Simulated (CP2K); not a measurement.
# BH3O (SMILES BO): MNDO

Aim: the vertical ionisation energy of BH3O at MNDO, from 2 runs. 

The calculation is run with CP2K 2026.2.

3 further runs of the same task are left out: 1 that didn't finish, 2 set aside as unsound or not needed.

### 1 Starting point

BH3O: 5 atoms, total charge 0, spin state singlet. SMILES: `BO`. Geometry: relaxed at PBE0-D4/def2-TZVP.

Bond lengths: B1–O2 1.348 Å, B1–H3 1.196 Å, B1–H4 1.202 Å, O2–H5 0.961 Å. Angles: B1–O2–H5 113.5°, O2–B1–H3 116.8°, O2–B1–H4 120.7°, H3–B1–H4 122.5°.

### 2 Energy and gradient at MNDO

File molecule.inp:

```
&GLOBAL
    PROJECT molecule
    RUN_TYPE ENERGY_FORCE
    PRINT_LEVEL MEDIUM
&END

&FORCE_EVAL
    METHOD QUICKSTEP
    &DFT
        ! Quickstep
        &QS
            METHOD MNDO
            EPS_DEFAULT 1.0E-10
            &SE
                &COULOMB
                    CUTOFF [angstrom] 50
                    RC_RANGE [angstrom] 0
                &END
                &EXCHANGE
                    CUTOFF [angstrom] 50
                    RC_RANGE [angstrom] 0
                &END
            &END
        &END
        &POISSON
            PERIODIC NONE
            POISSON_SOLVER ANALYTIC
        &END
        &SCF
            SCF_GUESS ATOMIC
            EPS_SCF 1.0E-06
            MAX_SCF 80
            ADDED_MOS 8
            &DIAGONALIZATION
                ALGORITHM STANDARD
            &END
            &MIXING
                METHOD DIRECT_P_MIXING
                ALPHA 0.4
            &END
        &END
        &PRINT
            &MOMENTS
                PERIODIC F
                REFERENCE COM
                MAX_MOMENT 1
            &END
            &MO ON
                ENERGIES T
                OCCUPATION_NUMBERS T
                NDIGITS 6
                &EACH
                    QS_SCF 0
                &END
                ADD_LAST NUMERIC
            &END
            &HIRSHFELD OFF
            &END
        &END
    &END
    &SUBSYS
        ! vacuum box
        &CELL
            ABC 9.7 10 10
            PERIODIC NONE
        &END
        &COORD
            B     -0.226600    -0.352800     0.074700
            O      0.413500     0.801800     0.345900
            H     -0.820300    -0.865500     0.977800
            H     -0.190600    -0.828900    -1.028100
            H      0.874000     1.171800    -0.411700
        &END
        &TOPOLOGY
            &CENTER_COORDINATES
            &END
        &END
    &END
    &PRINT
        &FORCES ON
        &END
    &END
&END
```

Run with:

```console
$ OMP_NUM_THREADS=1 cp2k.psmp molecule.inp > molecule.out
```

The log of the run:

```text
CP2K| version string:                                       CP2K version 2026.2
[...]
 GLOBAL| Method name                                                        CP2K
[...]
 GLOBAL| Run type                                                   ENERGY_FORCE
[...]
 *** WARNING in qs_environment.F:2210 :: More added MOs requested than     ***
 *** available. The full set of unoccupied MOs will be used. Use           ***
 *** 'ADDED_MOS -1' to always use all available MOs and to get rid of this ***
[...]
                             - Atoms:                                          5
[...]
                             - Spherical basis functions:                     11
[...]
 Number of electrons:                                                         12
[...]
     1 P_Mix/Diag. 0.40E+00    0.0     0.67661174       -12.6086102023 -1.26E+01
[...]
    16 DIIS/Diag.  0.21E-06    0.0     0.00000072       -16.0409301119 -1.36E-11
  *** SCF run converged in    16 steps ***
  Core-core repulsion energy [eV]:                            389.85491996923594
  Core Hamiltonian energy [eV]:                              -695.52840743104355
  Two-electron integral energy [eV]:                         -261.64483845719491
  Electronic energy [eV]:                                    -826.35082665964103
  Total energy [eV]:                                         -436.49590669040504
  Atomic reference energy [eV]:                               433.14858409904019
  Heat of formation [kcal/mol]:                               -77.19109884280161
[...]
 SE_DIPOLE| Moment [Debye]         -0.69259389      -0.53789426       1.17849008
 SE_DIPOLE| Derivative [a.u.]       0.00000000       0.00000000       0.00000000
 ENERGY| Total FORCE_EVAL ( QS ) energy [hartree]            -16.040930111874658
 FORCES| Atomic forces [hartree/bohr]
 FORCES|   Atom     x               y               z               |f|
 FORCES|      1 -6.93262461E-04  6.06045186E-04  3.65910965E-03   3.77319322E-03
 FORCES|      2 -3.10697321E-04 -9.86804210E-03 -1.94200026E-02   2.17855753E-02
 FORCES|      3  7.46400873E-03  5.42811988E-03 -1.34880537E-02   1.63433015E-02
 FORCES|      4 -1.80248035E-03  4.79866861E-03  1.58358276E-02   1.66448068E-02
 FORCES|      5 -4.65756860E-03 -9.64791570E-04  1.34131190E-02   1.42314978E-02
 FORCES| Sum     9.71445147E-17  5.55111512E-17  0.00000000E+00
 FORCES| Total atomic force                                       1.11886302E-16
[...]
```

It took 1 s on 1 thread of Intel Xeon Platinum 8488C (Sapphire Rapids), shared host; peak memory 0.19 GiB.

### 3 The doublet cation, same level

File gas.inp:

```
&GLOBAL
  PROJECT_NAME gas
  RUN_TYPE ENERGY_FORCE
  PRINT_LEVEL MEDIUM
&END GLOBAL

&FORCE_EVAL
  METHOD QS
  &DFT
    CHARGE 1
    MULTIPLICITY 2
    LSD T
    # Quickstep
    &QS
      METHOD MNDO
      EPS_DEFAULT 1.0E-10
      &SE
        &COULOMB
          CUTOFF [angstrom] 50
          RC_RANGE [angstrom] 0
        &END COULOMB
        &EXCHANGE
          CUTOFF [angstrom] 50
          RC_RANGE [angstrom] 0
        &END EXCHANGE
      &END SE
    &END QS
    # cluster boundary conditions
    &POISSON
      PERIODIC NONE
      POISSON_SOLVER ANALYTIC
    &END POISSON
    # SCF settings
    &SCF
      SCF_GUESS ATOMIC
      EPS_SCF 1.0E-06
      MAX_SCF 50
      &OT ON
        MINIMIZER CG
        PRECONDITIONER FULL_SINGLE_INVERSE
      &END OT
      &OUTER_SCF
        EPS_SCF 1.0E-06
        MAX_SCF 10
      &END OUTER_SCF
    &END SCF
    &PRINT
      &MOMENTS
        PERIODIC F
        REFERENCE COM
        MAX_MOMENT 1
      &END MOMENTS
      &MO_CUBES
        NLUMO 1
        NHOMO -1
        WRITE_CUBE F
      &END MO_CUBES
      &HIRSHFELD OFF
      &END HIRSHFELD
    &END PRINT
  &END DFT
  # atoms, cell and kinds
  &SUBSYS
    &CELL
      ABC [angstrom] 9.7 10 10
      PERIODIC NONE
    &END CELL
    &COORD
      B     -0.226600    -0.352800     0.074700
      O      0.413500     0.801800     0.345900
      H     -0.820300    -0.865500     0.977800
      H     -0.190600    -0.828900    -1.028100
      H      0.874000     1.171800    -0.411700
    &END COORD
    &TOPOLOGY
      &CENTER_COORDINATES
      &END CENTER_COORDINATES
    &END TOPOLOGY
  &END SUBSYS
  &PRINT
    &FORCES ON
    &END FORCES
  &END PRINT
&END FORCE_EVAL
```

Run with:

```console
$ OMP_NUM_THREADS=1 cp2k.psmp gas.inp > gas.out
```

The log of the run:

```text
CP2K| version string:                                       CP2K version 2026.2
[...]
 GLOBAL| Method name                                                        CP2K
[...]
 GLOBAL| Run type                                                   ENERGY_FORCE
[...]
                             - Atoms:                                          5
[...]
                             - Spherical basis functions:                     11
[...]
 Number of electrons:                                                          6
[...]
     1 OT CG       0.80E-01    0.0     0.36623539       -12.4832253767 -1.25E+01
[...]
    15 OT CG       0.55E+00    0.0     0.00000098       -15.5979946104 -6.66E-11
  *** SCF run converged in    15 steps ***
  Core-core repulsion energy [eV]:                            389.85491996923594
  Core Hamiltonian energy [eV]:                              -669.59640870570911
  Two-electron integral energy [eV]:                         -289.40306000053653
  Electronic energy [eV]:                                    -814.29793870597746
  Total energy [eV]:                                         -424.44301873674141
  Atomic reference energy [eV]:                               433.14858409904019
  Heat of formation [kcal/mol]:                               200.75512234680568
[...]
 SE_DIPOLE| Moment [Debye]          0.46209708       1.78483493       2.16295289
 SE_DIPOLE| Derivative [a.u.]       0.00000000       0.00000000       0.00000000
 *** WARNING in qs_scf_post_se.F:140 :: Printing of MO cube files not ***
 *** implemented for Semi-Empirical method.                           ***
 ENERGY| Total FORCE_EVAL ( QS ) energy [hartree]            -15.597994610456148
 FORCES| Atomic forces [hartree/bohr]
 FORCES|   Atom     x               y               z               |f|
 FORCES|      1  3.83975378E-02  9.22911153E-02  6.39280563E-02   1.18654192E-01
 FORCES|      2 -3.38441401E-02 -8.37663308E-02 -6.13183008E-02   1.09188635E-01
 FORCES|      3 -1.18134343E-02 -2.05701072E-02 -3.49911319E-03   2.39777049E-02
 FORCES|      4 -6.19613976E-03 -1.74664668E-02 -1.56253199E-02   2.42408794E-02
 FORCES|      5  1.34561763E-02  2.95117894E-02  1.65146776E-02   3.63971011E-02
 FORCES| Sum    -1.66533454E-16 -2.77555756E-17 -1.38777878E-16
 FORCES| Total atomic force                                       2.18547621E-16
[...]
```

Run time: 3.3 s. Hardware: 1 thread of Intel Xeon Platinum 8488C (Sapphire Rapids), shared host; peak memory 0.19 GiB.

### 4 Outcome

At MNDO:

| quantity | value |
| --- | --- |
| singlet BH3O: total energy | -16.04093 Eh |
| singlet BH3O: dipole moment | 1.47 D |
| singlet BH3O: HOMO energy | -12.22 eV |
| singlet BH3O: LUMO energy | 2.00 eV |
| singlet BH3O: HOMO–LUMO gap | 14.22 eV |
| singlet BH3O: heat of formation at this unrelaxed shape | -77.2 kcal/mol |
| singlet BH3O: largest force on an atom | 1.120 eV/Å |
| doublet cation: total energy | -15.59799 Eh |
| doublet cation: heat of formation at this unrelaxed shape | 200.8 kcal/mol |
| doublet cation: largest force on an atom | 6.101 eV/Å |
| vertical ionisation energy (to the doublet cation) | 12.053 eV |

What this shows: Removing an electron at fixed nuclei costs 12.05 eV (1163 kJ/mol). The largest force (singlet BH3O) is 1.12 eV/Å: the shape isn't a stationary point for this species at this level.
